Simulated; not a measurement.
Question: Name a neutral molecule of C, F and H with ideal-gas entropy at 298 K and 1 bar (rigid rotor, harmonic PBE0-D4/def2-TZVP) between 272 and 288 J/(mol·K) and size of the dipole moment (ωB97M-V/def2-TZVPP) between 1.35 and 1.65 D (PBE0-D4/def2-TZVP geometry).

Answer: `C=C(C)F` (283 J/(mol·K), 1.55 D); `FC1=CCC1` (287 J/(mol·K), 1.46 D). Other molecules can fit too; these were computed, each in one conformer that needn't be the lowest.

Wall times of runs on species here: PBE0-D4/def2-TZVP vibrational analysis (2 runs), 53 s to 5 min each. They ran on 2 to 4 threads of Arm Neoverse V1 (where recorded). Some shared hosts; development build.
